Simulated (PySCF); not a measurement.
# One shape, several levels: C2H4S (thiirane)

Aim: a comparison of 4 runs (BHLYP/aug-cc-pVDZ, BLYP/aug-cc-pVDZ, PBE0/aug-cc-pVDZ, r2SCAN/aug-cc-pVDZ) of C2H4S (thiirane). The job is set up through a Python script.

The calculation is run with PySCF 2.14.0.

1 further run of the same task is left out (set aside as unsound or not needed).

## (1) The structure to begin with

The species is C2H4S (7 atoms), meant as a singlet with charge 0. As SMILES, `C1CS1`. The coordinates come from a PBE0-D4/def2-TZVP relaxation.

Bond lengths: C1–C2 1.478 Å, C1–S3 1.802 Å, C2–S3 1.802 Å, C1–H4 1.084 Å, C1–H5 1.084 Å, C2–H6 1.084 Å, C2–H7 1.084 Å. Some angles: C1–C2–S3 65.8°, C2–C1–S3 65.8°, C1–S3–C2 48.4°, C1–C2–H6 118.1°, C1–C2–H7 118.1°, S3–C2–H6 115.4°, S3–C2–H7 115.4°, C2–C1–H4 118.1°, C2–C1–H5 118.1°, S3–C1–H4 115.4°.

## (2) The energy at BHLYP/aug-cc-pVDZ (run 1)

Contents of input.py:

```python
# C1CS1
from pyscf import gto, dft

mol = gto.Mole()
mol.atom = '''
C       -0.515770       0.123480      -0.520180
C        0.600760      -0.036080       0.435470
S       -0.898110      -0.923600       0.895080
H       -0.448740      -0.388430      -1.473330
H       -1.032050       1.076250      -0.547280
H        0.855300       0.806520       1.068140
H        1.438610      -0.658150       0.142080
'''
mol.verbose = 3
mol.basis = 'aug-cc-pvdz'
mol.charge = 0
mol.max_memory = 1860
mol.build()

mf = dft.RKS(mol, xc='bhandhlyp')
mf.grids.level = 5
mf.conv_tol = 1e-10
mf.kernel()
if not mf.converged:
    mf = mf.newton().run(mf.mo_coeff, mf.mo_occ)

energy = mf.e_tot
print('E(%s) = %.9f' % ('BHLYP', energy))
```

Launch:

```console
$ OMP_NUM_THREADS=1 python input.py
```

The program printed:

```text
converged SCF energy = -476.738816136699
E(BHLYP) = -476.738816137
```

Wall time 20 s (1 thread of Intel Xeon at 2.70GHz, shared host); peak memory 0.56 GiB.

## (3) The energy at BLYP/aug-cc-pVDZ (run 2)

Contents of input.py:

```python
# C1CS1
from pyscf import gto, dft

molecule = gto.M(
    atom='''
C       -0.515770       0.123480      -0.520180
C        0.600760      -0.036080       0.435470
S       -0.898110      -0.923600       0.895080
H       -0.448740      -0.388430      -1.473330
H       -1.032050       1.076250      -0.547280
H        0.855300       0.806520       1.068140
H        1.438610      -0.658150       0.142080
''',
    verbose=3,
    charge=0,
    basis='aug-cc-pvdz',
    max_memory=1860,
    spin=0,
)

myscf = dft.RKS(molecule)
myscf.xc = 'blyp'
myscf.grids.level = 5
myscf.conv_tol = 1e-10
myscf.kernel()
if not myscf.converged:
    myscf = myscf.newton().run(myscf.mo_coeff, myscf.mo_occ)

e_tot = myscf.e_tot
print(f'total energy: {e_tot:.8f} hartree')
```

Launch:

```console
$ OMP_NUM_THREADS=1 python input.py
```

The program printed:

```text
converged SCF energy = -476.743456216361
total energy: -476.74345622 hartree
```

It took 20 s on 1 thread of Intel Xeon at 2.70GHz, shared host; peak memory 0.56 GiB.

Run 3 isn't shown in full; the table further down has it.

## (4) The energy at r2SCAN/aug-cc-pVDZ (run 4)

Contents of start.xyz:

```xyz
7
C2H4S
C     -0.515770     0.123480    -0.520180
C      0.600760    -0.036080     0.435470
S     -0.898110    -0.923600     0.895080
H     -0.448740    -0.388430    -1.473330
H     -1.032050     1.076250    -0.547280
H      0.855300     0.806520     1.068140
H      1.438610    -0.658150     0.142080
```

Contents of calc.py:

```python
from pyscf import gto, dft

mol = gto.M(
    atom='start.xyz',
    verbose=3,
    charge=0,
    max_memory=1860,
    spin=0,
    basis='aug-cc-pvdz',
)

mf = dft.RKS(mol)
mf.xc = 'r2scan'
mf.conv_tol = 1e-10
mf.grids.level = 5
mf.kernel()
if not mf.converged:
    mf = mf.newton().run(mf.mo_coeff, mf.mo_occ)

e_final = mf.e_tot
print('Final energy', e_final)
```

Launch:

```console
$ OMP_NUM_THREADS=1 python calc.py
```

The program printed:

```text
converged SCF energy = -476.718561516771
Final energy -476.7185615167708
```

Run time: 31 s. Hardware: 1 thread of Intel Xeon at 2.70GHz, shared host; peak memory 0.62 GiB.

## (5) Overview of the runs

```csv
run,level,energy (Eh),dipole moment (D),HOMO energy (eV),LUMO energy (eV),wall time
1,BHLYP/aug-cc-pVDZ,-476.738816,2.01,-7.68,0.26,20 s
2,BLYP/aug-cc-pVDZ,-476.743456,1.85,-5.21,-0.76,20 s
3,PBE0/aug-cc-pVDZ,-476.562407,1.95,-6.57,0.00,20 s
4,r2SCAN/aug-cc-pVDZ,-476.718562,1.97,-5.57,-0.51,31 s
```

## (6) What came out

| quantity | value |
| --- | --- |
| run 4: total energy | -476.71856 Eh |
| run 4: dipole moment | 1.97 D |
| run 4: HOMO energy | -5.57 eV |
| run 4: LUMO energy | -0.51 eV |
| run 4: HOMO–LUMO gap | 5.06 eV |

In words: The dipole moment (its size) runs from 1.85 D (BLYP/aug-cc-pVDZ) to 2.01 D (BHLYP/aug-cc-pVDZ). The HOMO–LUMO gap runs from 4.45 eV (BLYP/aug-cc-pVDZ) to 7.94 eV (BHLYP/aug-cc-pVDZ). Totals of different functionals can't be ranked against each other. All runs together took 92 s, the longest 31 s.
